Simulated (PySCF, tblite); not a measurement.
Isomers of [C4H10P]+ (charge +1), one GFN2-xTB conformer each. Single-point energies are computed at PBE0/pcSseg-1 (PySCF, gas phase, no added dispersion term), electronic only.

Problem. Rank them by PBE0/pcSseg-1 energy, lowest first (kcal/mol).
A. `[CH2:1]=[CH:2][PH+:3]([CH3:4])[CH3:5]` (charge +1) with C1–C2–P3–C4 -119°
B. `[CH3:1][PH+:2]1[CH2:3][CH2:4][CH2:5]1` (charge +1) with C1–P2–C3–C4 -132°, P2–C3–C4–C5 15°, C3–C4–C5–P2 -15°, C1–P2–C5–C4 132°
C. `[CH3:1]/[CH:2]=[CH:3]\[PH2+:4][CH3:5]` (charge +1) with C2–C3–P4–C5 -80°
D. `C[P+]1(C)CC1`

Solution. A (0.0), B (0.4), D (2.4), C (9.4).

Neighbours under 5.0 kcal/mol apart (C=C[PH+](C)C and C[PH+]1CCC1; C[PH+]1CCC1 and C[P+]1(C)CC1) can change places with a better method, another conformer or zero-point energy. GFN2-xTB itself gives, in the same order: 7.2, 0.0, 11.6, 8.1. GFN2-xTB puts C[PH+]1CCC1 lowest instead; measured from each level's own lowest isomer, the values differ by up to 9.2 kcal/mol (C[P+]1(C)CC1: 11.6 against 2.4).

Problem. Which frontier levels and rotational constants go with these structures?

Solution. 
| SMILES | HOMO (eV, PBE0/pcSseg-1) | LUMO (eV) | A, B, C (MHz) |
| --- | --- | --- | --- |
| C=C[PH+](C)C | -13.20 | -5.52 | 5635, 2768, 2118 |
| C[PH+]1CCC1 | -14.32 | -4.93 | 7754, 3012, 2562 |
| C[P+]1(C)CC1 | -13.63 | -4.49 | 4741, 3884, 2677 |
| C/C=C\[PH2+]C | -12.75 | -5.73 | 6612, 2353, 2047 |

Problem. What happens when harmonic zero-point energies from GFN2-xTB frequencies are added?

Solution. 
```
       SMILES  ZPE (kcal/mol)  electronic (kcal/mol)  with ZPE (kcal/mol)
 C=C[PH+](C)C            77.5                    0.0                  0.0
  C[PH+]1CCC1            79.8                    0.4                  2.6
 C[P+]1(C)CC1            79.1                    2.4                  4.0
C/C=C\[PH2+]C            77.6                    9.4                  9.4
```

The zero-point energies span 2.3 kcal/mol. The order is unchanged.

Wall times with 15 atoms in the input, where recorded: PBE0/pcSseg-1 NMR shielding in PySCF (4 runs), 14 to 44 s each. They ran on one thread of various Arm Neoverse and Intel Xeon processors (where recorded). The times give a sense of scale. Some hosts were shared, so the times are rough.
